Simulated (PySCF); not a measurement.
Species: trifluoroethylene, C₂HF₃.
Numbering: `[F:1][CH:2]=[C:3]([F:4])[F:5]` (hydrogens: H6 on C2)

All values: PBE0/pcSseg-1 and CAM-B3LYP/def2-SVPD (PySCF, non-relativistic), on one gas-phase PBE0-D3(BJ)/def2-SVP geometry that isn't relaxed in the solvent. The solvent is an IEF-PCM continuum (Bondi radii, 1.10 Å for H, scaled by 1.2). Only the electrostatic response of the medium enters.

Gas phase at PBE0/pcSseg-1: HOMO -7.52 eV, LUMO 0.58 eV, dipole 1.25 D.

Question: What does the continuum do to the energy, the frontier levels and the dipole at PBE0/pcSseg-1 in chloroform, tetrahydrofuran and water?

Answer: 
```tsv
solvent	ε	E(solvent) − E(gas) (kJ/mol)	polarisation term (kJ/mol)	distortion of the solute (kJ/mol)	HOMO (eV)	LUMO (eV)	dipole (D)
chloroform	4.711	-5.82	-6.31	0.49	-7.39	0.73	1.44
tetrahydrofuran	7.426	-6.67	-7.32	0.65	-7.37	0.75	1.47
water	78.36	-8.18	-9.16	0.98	-7.35	0.78	1.52
```

The polarisation term is half the interaction of the solute with the surface charges that it induces; the rest is the cost of distorting the solute's density. The sum is the electrostatic part of solvation alone. From chloroform to water the lowering changes by a factor 1.40, Onsager's factor (ε − 1)/(2ε + 1) by 1.38 and ε itself by 16.6.

Question: Which radius a makes the point-dipole formula ΔE = −[(ε − 1)/(2ε + 1)]·μ²/a³ give the value in water, with the gas-phase dipole?

Answer: μ = 0.490 au and |ΔE| = 0.00312 Eh give a = 1.78 Å; the farthest nucleus lies 1.77 Å from the centroid of the nuclei. The formula assumes a rigid point dipole at the centre of a sphere.

Question: Which Hirshfeld charges (PBE0/pcSseg-1) respond most in chloroform (means over atoms taken as equivalent)?

Answer: 
| atoms | environment | gas (e) | solvent (e) | change |
| --- | --- | --- | --- | --- |
| H6 | vinylic hydrogen | +0.066 | +0.076 | +0.010 |
| F1 | vinyl fluorine | -0.080 | -0.087 | -0.007 |
| F4 | vinyl fluorine | -0.059 | -0.064 | -0.005 |
| C2 | vinylic C–F carbon | -0.013 | -0.009 | +0.004 |
| F5 | vinyl fluorine | -0.060 | -0.062 | -0.002 |
| C3 | =CF2 carbon | +0.147 | +0.147 | 0.000 |

Question: Which Mayer bond orders change most in chloroform?

Answer: 
```
 bond  length (Å)    gas  solvent  change
F1–C2       1.327  0.971    0.961  -0.010
C2–C3       1.330  1.769    1.776  +0.007
C3–F4       1.306  1.040    1.033  -0.007
C2–H6       1.090  0.955    0.951  -0.004
C3–F5       1.310  1.020    1.018  -0.002
```

Gas phase at CAM-B3LYP/def2-SVPD: HOMO -9.13 eV, LUMO 1.11 eV, dipole 1.31 D.

Question: What does the continuum do to the energy, the frontier levels and the dipole at CAM-B3LYP/def2-SVPD in chloroform and tetrahydrofuran?

Answer: 
```json
{"solvent": "chloroform", "ε": "4.711", "E(solvent) − E(gas) (kJ/mol)": "-6.41", "polarisation term (kJ/mol)": "-7.04", "distortion of the solute (kJ/mol)": "0.63", "HOMO (eV)": "-8.98", "LUMO (eV)": "1.22", "dipole (D)": "1.55"}
{"solvent": "tetrahydrofuran", "ε": "7.426", "E(solvent) − E(gas) (kJ/mol)": "-7.36", "polarisation term (kJ/mol)": "-8.21", "distortion of the solute (kJ/mol)": "0.85", "HOMO (eV)": "-8.96", "LUMO (eV)": "1.22", "dipole (D)": "1.59"}
```

Question: How does the static polarisability (CAM-B3LYP/def2-SVPD, frozen core, with the continuum's full static response) change?

Answer: 
| medium | isotropic (au) | principal values (au) | ⟨r²⟩ of the electrons (bohr²) |
| --- | --- | --- | --- |
| gas | 28.3 | 20.6, 27.3, 36.9 | 369.5 |
| chloroform | 32.7 | 23.7, 31.2, 43.3 | 369.4 |
| tetrahydrofuran | 33.4 | 24.3, 31.8, 44.2 | 369.5 |

The isotropic value in tetrahydrofuran is 1.18 times the gas-phase one; no cavity-field correction is applied. ⟨r²⟩ is taken about the centre of nuclear charge.

Time: 3.1 s of wall time. Hardware: one thread, Arm Neoverse V1, on a shared host. This is the whole shielding run at PBE0/pcSseg-1 in water, SCF included.
